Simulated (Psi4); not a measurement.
**BNH3F (SMILES NBF) at B3LYP/6-31G(d) (spherical functions)**

What is the energy change on altering one bond length of BNH3F at B3LYP/6-31G* (spherical functions)? 

The results are computed with Psi4 1.11.

2 further runs of the same task are left out: 2 set aside as unsound or not needed.

### Step 1. The system as given

BNH3F: 6 atoms, total charge 0, spin state singlet. As SMILES, `NBF`. The shape is that of a PBE0-D4/def2-TZVP optimisation.

Bond lengths: N1–B2 1.389 Å, B2–F3 1.337 Å, N1–H4 1.004 Å, N1–H5 1.006 Å, B2–H6 1.196 Å. Angles: N1–B2–F3 119.2°, N1–B2–H6 121.8°, F3–B2–H6 119.0°, B2–N1–H4 122.4°, B2–N1–H5 122.9°, H4–N1–H5 114.6°.

### Step 2. Energy and forces at B3LYP/6-31G(d) (spherical functions)

The input, calc.in:

```
memory 1.6 GB

molecule geom {
  0 1
  N     -0.426400     0.101100    -0.582100
  B      0.415700    -0.151700     0.493800
  F      0.446700     0.710400     1.515900
  H     -0.487800    -0.513300    -1.373400
  H     -1.022000     0.910700    -0.632200
  H      1.115700    -1.121200     0.531800
  symmetry c1
  no_reorient
  no_com
}

set reference rks
set puream true
set e_convergence 1e-09
set d_convergence 1e-08
set scf_type pk
set dft_radial_points 99
set dft_spherical_points 590

result, w = gradient("b3lyp/6-31G*", return_wfn=True)
print_variables()
```

Launch:

```console
$ psi4 -i calc.in -o calc.out -n 1
```

calc.out:

```text
[...]
  Running in c1 symmetry.
[...]
  Nuclear repulsion =   65.180622369518204
[...]
  Multiplicity = 1
[...]
  Nalpha       = 12
  Nbeta        = 12
[...]
    Number of basis functions: 48
[...]
   @RKS iter   1:  -181.12655104401466   -3.18120e-01   1.49825e-02 ADIIS/DIIS
[...]
   @RKS iter  10:  -181.34350152603332   -2.84217e-12   6.05165e-09 DIIS
[...]
    Orbital Energies [Eh]
    ---------------------
    Doubly Occupied:
       1A    -24.668326     2A    -14.323014     3A     -6.777392
       4A     -1.176483     5A     -0.870276     6A     -0.539492
       7A     -0.521304     8A     -0.474464     9A     -0.423229
      10A     -0.420508    11A     -0.333421    12A     -0.287876
[...]
  @RKS Final Energy:  -181.34350152603332
   => Energetics <=
    Nuclear Repulsion Energy =             65.1806223695182041
    One-Electron Energy =                -378.2580760385170606
    Two-Electron Energy =                 150.0557349760275940
    DFT Exchange-Correlation Energy =     -18.3217828330620733
    Empirical Dispersion Energy =           0.0000000000000000
    VV10 Nonlocal Energy =                  0.0000000000000000
    Total Energy =                       -181.3435015260333216
[...]
 Multipole Moments:
 ------------------------------------------------------------------------------------
     Multipole            Electronic (a.u.)      Nuclear  (a.u.)        Total (a.u.)
 ------------------------------------------------------------------------------------
 L = 1.  Multiply by 2.5417464519 to convert [e a0] to [Debye]
 Dipole X            :         -5.6120344            5.1398661           -0.4721683
 Dipole Y            :        -10.6633571           10.6183711           -0.0449860
 Dipole Z            :        -20.7759063           19.9623109           -0.8135954
 Magnitude           :                                                    0.9417559
[...]
  -Total Gradient:
     Atom            X                  Y                   Z
    ------   -----------------  -----------------  -----------------
       1        0.000618605185     0.000943492183     0.002058538366
       2       -0.003801467255     0.003300011403    -0.002412159835
       3       -0.000633041916    -0.003276903842    -0.004709660687
       4        0.000696158946     0.002649743637     0.004125343702
       5        0.002762454132    -0.003633047581     0.000356501722
       6        0.000365163187    -0.000001340830     0.000573791465
[...]
```

It took 12 s on 1 thread of Intel Xeon Platinum 8259CL at 2.50GHz (Skylake/Cascade Lake), shared host; peak memory 0.67 GiB.

### Step 3. The distorted shape, same level

The input, calc.inp:

```
memory 1600 mb

molecule m {
  0 1
  N     -0.435699    -0.157510    -0.888707
  B      0.406401    -0.410310     0.187193
  F      0.446700     0.710400     1.515900
  H     -0.497099    -0.771910    -1.680007
  H     -1.031299     0.652090    -0.938807
  H      1.106401    -1.379810     0.225193
  symmetry c1
  no_reorient
  no_com
}

set basis 6-31G*
set reference rks
set puream true
set e_convergence 1e-09
set d_convergence 1e-08
set scf_type pk
set dft_radial_points 99
set dft_spherical_points 590

energy_value, wavefunction = gradient('b3lyp', return_wfn=True)
oeprop(wavefunction, 'LOWDIN_CHARGES', 'DIPOLE', 'MULLIKEN_CHARGES', title='B3LYP')
```

Launch:

```console
$ psi4 -i calc.inp -o calc.out -n 1
```

calc.out:

```text
[...]
  Running in c1 symmetry.
[...]
  Nuclear repulsion =   58.609131332509868
[...]
  Multiplicity = 1
[...]
  Nalpha       = 12
  Nbeta        = 12
[...]
    Number of basis functions: 48
[...]
   @RKS iter   1:  -181.06675823674732   -5.46790e-01   1.52680e-02 DIIS/ADIIS
[...]
   @RKS iter  10:  -181.28470628830911   -5.57066e-12   9.95013e-09 DIIS
[...]
    Orbital Energies [Eh]
    ---------------------
    Doubly Occupied:
       1A    -24.613164     2A    -14.355977     3A     -6.823531
       4A     -1.059103     5A     -0.898340     6A     -0.548710
       7A     -0.539861     8A     -0.419932     9A     -0.365490
      10A     -0.342339    11A     -0.315378    12A     -0.306715
[...]
  @RKS Final Energy:  -181.28470628830911
   => Energetics <=
    Nuclear Repulsion Energy =             58.6091313325098682
    One-Electron Energy =                -365.5167058086834686
    Two-Electron Energy =                 143.8488885570745026
    DFT Exchange-Correlation Energy =     -18.2260203692100404
    Empirical Dispersion Energy =           0.0000000000000000
    VV10 Nonlocal Energy =                  0.0000000000000000
    Total Energy =                       -181.2847062883091098
[...]
  -Total Gradient:
     Atom            X                  Y                   Z
    ------   -----------------  -----------------  -----------------
       1       -0.007083713520    -0.007699329641    -0.020131317077
       2       -0.000209745164    -0.054236103799    -0.061476789138
       3        0.004191842068     0.069455040034     0.085090032149
       4       -0.000683019331     0.004633073234     0.004129847018
       5        0.003153648010    -0.004359391218     0.000170551182
       6        0.000621669225    -0.007783402602    -0.007786230002
[...]
 Multipole Moments:
 ------------------------------------------------------------------------------------
     Multipole            Electronic (a.u.)      Nuclear  (a.u.)        Total (a.u.)
 ------------------------------------------------------------------------------------
 L = 1.  Multiply by 2.5417464519 to convert [e a0] to [Debye]
 Dipole X            :         -5.4397803            4.8762776           -0.5635026
 Dipole Y            :         -3.7411059            3.2878400           -0.4532659
 Dipole Z            :        -12.6928114           11.2712620           -1.4215493
 Magnitude           :                                                    1.5949256
[...]
  Mulliken Charges: (a.u.)
   Center  Symbol    Alpha    Beta     Spin     Total
       1     N     3.84463  3.84463  0.00000 -0.68925
       2     B     2.28583  2.28583  0.00000  0.42834
       3     F     4.70989  4.70989  0.00000 -0.41977
       4     H     0.32538  0.32538  0.00000  0.34924
       5     H     0.32326  0.32326  0.00000  0.35348
       6     H     0.51102  0.51102  0.00000 -0.02204
   Total alpha = 12.00000, Total beta = 12.00000, Total charge = -0.00000
  Lowdin Charges: (a.u.)
   Center  Symbol    Alpha    Beta     Spin     Total
[...]
```

It took 11 s on 1 thread of Intel Xeon Platinum 8259CL at 2.50GHz (Skylake/Cascade Lake), shared host; peak memory 0.65 GiB.

### Step 4. Outcome

Level: B3LYP/6-31G* (spherical functions).

```
                                                         quantity          value
                                        first shape: total energy  -181.34350 Eh
                                       first shape: dipole moment         2.39 D
                                         first shape: HOMO energy       -7.83 eV
                                         first shape: LUMO energy        1.47 eV
                                       first shape: HOMO–LUMO gap        9.30 eV
                            first shape: largest force on an atom     0.297 eV/Å
                                    distorted shape: total energy  -181.28471 Eh
                                   distorted shape: dipole moment         4.05 D
                                     distorted shape: HOMO energy       -8.35 eV
                                     distorted shape: LUMO energy        0.28 eV
                                   distorted shape: HOMO–LUMO gap        8.63 eV
                        distorted shape: largest force on an atom     5.652 eV/Å
energy change with the B2–F3 bond stretched from 1.337 to 1.739 Å       1.600 eV
```

In words: With the B2–F3 bond stretched from 1.337 to 1.739 Å the energy rises by 1.60 eV (37 kcal/mol). The first shape isn't relaxed at this level, so the change isn't measured from a minimum. The largest force (first shape) is 0.30 eV/Å: the shape isn't a stationary point for this species at this level. Mulliken charges (distorted shape) run from -0.69 on N1 to +0.43 on B2; they depend strongly on the basis.
